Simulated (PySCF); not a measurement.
**One shape, several levels: C4H9NO (isobutyramide)**

Aim: a comparison of 6 runs (B3LYP/6-31G*, BHLYP/6-31G*, BLYP/6-31G*, M06-L/6-31G*, r2SCAN/6-31G*, revPBE/6-31G*) of C4H9NO (isobutyramide). 

The results are computed with PySCF 2.14.0.

## (1) The system as given

The species is C4H9NO (15 atoms), meant as a singlet with charge 0. SMILES: `CC(C)C(N)=O`. The C2–C4 distance was set to 2.288 Å, away from the relaxed value. At this shape a bond of the SMILES string is far longer than usual.

Bond lengths: C1–C2 1.529 Å, C2–C3 1.528 Å, C4–N5 1.355 Å, C4–O6 1.209 Å, C1–H7 1.088 Å, C1–H8 1.088 Å, C1–H9 1.087 Å, C2–H10 1.095 Å, C3–H11 1.087 Å, C3–H12 1.088 Å, C3–H13 1.087 Å, N5–H14 1.007 Å, N5–H15 1.004 Å. Some angles: C1–C2–C3 110.8°, N5–C4–O6 121.9°, C1–C2–H10 109.5°, C3–C2–H10 109.5°, C2–C1–H7 110.7°, C2–C1–H8 110.4°, C2–C1–H9 109.5°, C2–C3–H11 110.4°, C2–C3–H12 110.7°, C2–C3–H13 109.5°. A long bond or contact: C2–C4 2.288 Å.

## (2) The energy at B3LYP/6-31G(d) (spherical functions) (run 1)

Input file run.py:

```python
from pyscf import gto, dft

mol = gto.M(
    atom='''
C       -0.835422      -1.865758      -0.580307
C        0.214658      -0.777668      -0.804567
C       -0.029422      -0.050468      -2.126647
C        0.062840       0.739960       0.900790
N        1.184750       0.872160       1.648920
O       -0.936460       1.381950       1.129010
H       -0.638752      -2.405758       0.343593
H       -0.830772      -2.573758      -1.405917
H       -1.820102      -1.410828      -0.510557
H        1.212188      -1.228948      -0.814017
H       -0.033522      -0.757108      -2.953157
H        0.745098       0.692412      -2.306187
H       -0.990552       0.455822      -2.089947
H        1.182170       1.524060       2.415780
H        2.019390       0.344950       1.468440
''',
    basis='6-31g*',
    verbose=3,
    spin=0,
    max_memory=1860,
)

mf = dft.RKS(mol)
mf.xc = 'b3lyp'
mf.grids.level = 5
mf.conv_tol = 1e-10
mf.kernel()
if not mf.converged:
    mf = mf.newton().run(mf.mo_coeff, mf.mo_occ)

etot = mf.e_tot
print('E(%s) = %.9f' % ('B3LYP', etot))
```

Run with:

```sh
$ OMP_NUM_THREADS=1 python run.py
```

The program printed:

```text
converged SCF energy = -287.752370797852
E(B3LYP) = -287.752370798
```

Wall time 81 s (1 thread of Intel Xeon at 2.70GHz, shared host); peak memory 0.54 GiB.

## (3) The energy at BHLYP/6-31G(d) (spherical functions) (run 2)

Input file geometry.xyz:

```xyz
15
C4H9NO
C     -0.835422    -1.865758    -0.580307
C      0.214658    -0.777668    -0.804567
C     -0.029422    -0.050468    -2.126647
C      0.062840     0.739960     0.900790
N      1.184750     0.872160     1.648920
O     -0.936460     1.381950     1.129010
H     -0.638752    -2.405758     0.343593
H     -0.830772    -2.573758    -1.405917
H     -1.820102    -1.410828    -0.510557
H      1.212188    -1.228948    -0.814017
H     -0.033522    -0.757108    -2.953157
H      0.745098     0.692412    -2.306187
H     -0.990552     0.455822    -2.089947
H      1.182170     1.524060     2.415780
H      2.019390     0.344950     1.468440
```

Input file calc.py:

```python
from pyscf import gto, dft

mol = gto.Mole()
mol.atom = 'geometry.xyz'
mol.max_memory = 1860
mol.spin = 0
mol.basis = '6-31g*'
mol.verbose = 3
mol.build()

mf = dft.RKS(mol, xc='bhandhlyp')
mf.grids.level = 5
mf.conv_tol = 1e-10
mf.kernel()
if not mf.converged:
    mf = mf.newton().run(mf.mo_coeff, mf.mo_occ)

energy = mf.e_tot
print(f'total energy: {energy:.8f} hartree')
```

Run with:

```sh
$ OMP_NUM_THREADS=1 python calc.py
```

The program printed:

```text
converged SCF energy = -287.562622794046
total energy: -287.56262279 hartree
```

It took 47 s on 1 thread of Intel Xeon at 2.70GHz, shared host; peak memory 0.54 GiB.

Runs 3 to 5 aren't shown in full; the table further down has their settings and results.

## (4) The energy at revPBE/6-31G(d) (spherical functions) (run 6)

Input file mol.xyz:

```xyz
15

C     -0.835422    -1.865758    -0.580307
C      0.214658    -0.777668    -0.804567
C     -0.029422    -0.050468    -2.126647
C      0.062840     0.739960     0.900790
N      1.184750     0.872160     1.648920
O     -0.936460     1.381950     1.129010
H     -0.638752    -2.405758     0.343593
H     -0.830772    -2.573758    -1.405917
H     -1.820102    -1.410828    -0.510557
H      1.212188    -1.228948    -0.814017
H     -0.033522    -0.757108    -2.953157
H      0.745098     0.692412    -2.306187
H     -0.990552     0.455822    -2.089947
H      1.182170     1.524060     2.415780
H      2.019390     0.344950     1.468440
```

Input file run.py:

```python
from pyscf import gto, dft

system = gto.Mole()
system.atom = 'mol.xyz'
system.charge = 0
system.max_memory = 1860
system.verbose = 3
system.basis = '6-31g*'
system.build()

mf = dft.RKS(system)
mf.xc = 'revpbe'
mf.grids.level = 5
mf.conv_tol = 1e-10
mf.kernel()
if not mf.converged:
    mf = mf.newton().run(mf.mo_coeff, mf.mo_occ)

e_tot = mf.e_tot
print('E = %.10f Eh' % e_tot)
```

Run with:

```sh
$ OMP_NUM_THREADS=1 python run.py
```

The program printed:

```text
converged SCF energy = -287.671760012616
E = -287.6717600126 Eh
```

It took 52 s on 1 thread of Intel Xeon at 2.70GHz, shared host; peak memory 0.54 GiB.

## (5) Overview of the runs

| run | level | energy (Eh) | dipole moment (D) | HOMO energy (eV) | LUMO energy (eV) | wall time |
| --- | --- | --- | --- | --- | --- | --- |
| 1 | B3LYP/6-31G* (spherical functions) | -287.752371 | 3.34 | -5.84 | -0.38 | 81 s |
| 2 | BHLYP/6-31G* (spherical functions) | -287.562623 | 3.57 | -7.16 | 0.85 | 47 s |
| 3 | BLYP/6-31G* (spherical functions) | -287.632498 | 3.18 | -4.71 | -0.89 | 53 s |
| 4 | M06-L/6-31G* (spherical functions) | -287.712820 | 3.32 | -5.16 | -1.00 | 1.9 min |
| 5 | r2SCAN/6-31G* (spherical functions) | -287.580238 | 3.33 | -5.15 | -0.94 | 1.8 min |
| 6 | revPBE/6-31G* (spherical functions) | -287.671760 | 3.17 | -4.83 | -0.95 | 52 s |

## (6) Outcome

| quantity | value |
| --- | --- |
| run 6: total energy | -287.67176 Eh |
| run 6: dipole moment | 3.17 D |
| run 6: HOMO energy | -4.83 eV |
| run 6: LUMO energy | -0.95 eV |
| run 6: HOMO–LUMO gap | 3.88 eV |

In words: The dipole moment (its size) runs from 3.17 D (revPBE/6-31G*) to 3.57 D (BHLYP/6-31G*). The HOMO–LUMO gap runs from 3.82 eV (BLYP/6-31G*) to 8.01 eV (BHLYP/6-31G*). Totals of different functionals can't be ranked against each other. All runs together took 7.6 min, the longest 1.9 min.
